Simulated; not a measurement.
Input for the program: R-r2SCAN/def2-TZVPPD on SiH4 (SMILES [SiH4]) with ghost functions, monomers drawn apart or pushed together. Files ending in .json are basis or fitting sets from the Basis Set Exchange.

Input:
```yaml
crystal:
  periodic: [false, false, false]
  atoms:
    - {symbol: Si, position_ang: [0.18319018, 0.13841816, 0.10814634]}
    - {symbol: H, position_ang: [-0.21476420, 0.16738880, -1.31923529]}
    - {symbol: H, position_ang: [-0.23661418, -1.15587201, 0.69274846]}
    - {symbol: H, position_ang: [-0.51448566, 1.23481046, 0.81859879]}
    - {symbol: H, position_ang: [1.64530193, 0.30294759, 0.22479007]}
basis:
  gaussian:
    orbitals: def2-TZVPPD.json
    ghost_atoms:
      - {symbol: C, position_ang: [-1.66560203, -0.23151728, 6.65710089]}
      - {symbol: C, position_ang: [-0.22062878, -0.15115656, 6.52377818]}
      - {symbol: N, position_ang: [0.92100499, -0.08745284, 6.40571913]}
      - {symbol: H, position_ang: [-2.10348881, 0.76416041, 6.58635889]}
      - {symbol: H, position_ang: [-2.07632748, -0.85257978, 5.86085213]}
      - {symbol: H, position_ang: [-1.93216370, -0.66780190, 7.61977190]}
hamiltonian:
  xc: {name: r2SCAN}
scf: {lower_state_search: off}
```

The head of its log:

```
WARN dft: RAYON_NUM_THREADS=2 ignored (pool sized by the plan → 2); use --threads N
Functional definition: r2SCAN
these checks for a lower state are left out or cut short: stability, starts, cluster_reference, orbital_swaps, neighbouring_geometries, increment
integrals: 0.17 GiB planned
1186 factors; their error is unknown
mean field: 1.22 GiB planned
mean field evaluation 1: about -7941.2588 eV, gradient 1.2e1 eV
mean field evaluation 2: about -7941.6586 eV, gradient 6.2e0 eV
```

What total energy does the run end on?

-291.8542 hartree.
